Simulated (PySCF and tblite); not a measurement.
The numbers below are computed, except where a source is named.
## Dynamics report: pyramidal inversion

System: C₅H₁₁N, numbered as in [CH2:1]1[CH2:2][CH2:3][NH:4][CH2:5][CH2:6]1.

Motion: pyramidal inversion at N4. Level: PBE0/pcSseg-1 + D3(BJ) on GFN2-xTB stationary points, with GFN2-xTB thermal terms. Rates follow Eyring's equation with the number of equivalent paths and no tunnelling. (PySCF 2.14 with density fitting, tblite 0.8.)

```csv
point,symmetry,E(GFN2) kcal/mol,E(DFT) kcal/mol,ZPE change kcal/mol,lowest mode cm⁻¹,dipole D
start,Cs,0.0,0.0,0.00,232,1.20
saddle,Cs,6.9,4.2,-1.27,696i,0.59
end,Cs,1.4,-0.8,-0.27,229,0.89
```

- Electronic barrier: 4.2 kcal/mol
- Barrier with zero-point energy: 2.9 kcal/mol
- ΔH‡ (298 K): 2.9 kcal/mol
- ΔS‡ (298 K, symmetry apart): 0.1 cal/(mol K)
- Paths: 1 equivalent path
- End point: a different minimum
- Mean lifetime of the start against this motion at 298 K: 21 ps
- Cost: 89 s on 1 thread of Arm Neoverse N1 (shared host) (rough), peak memory 0.76 GiB, launched as `OMP_NUM_THREADS=1 python ens_run.py task.json out`

| T/K | ΔG‡ kcal/mol | k s⁻¹ | ΔG kcal/mol | k back s⁻¹ |
| --- | --- | --- | --- | --- |
| 200 | 2.9 | 2.7×10⁹ | -1.1 | 1.6×10⁸ |
| 250 | 2.9 | 1.5×10¹⁰ | -1.1 | 1.6×10⁹ |
| 298 | 2.9 | 4.7×10¹⁰ | -1.1 | 6.9×10⁹ |
| 350 | 2.9 | 1.1×10¹¹ | -1.1 | 2.2×10¹⁰ |
| 400 | 2.9 | 2.2×10¹¹ | -1.1 | 5.2×10¹⁰ |
| 500 | 2.9 | 5.5×10¹¹ | -1.2 | 1.7×10¹¹ |

ΔG and ΔG‡ leave out symmetry numbers and mirror images; rates count paths: 1 out, 1 back.
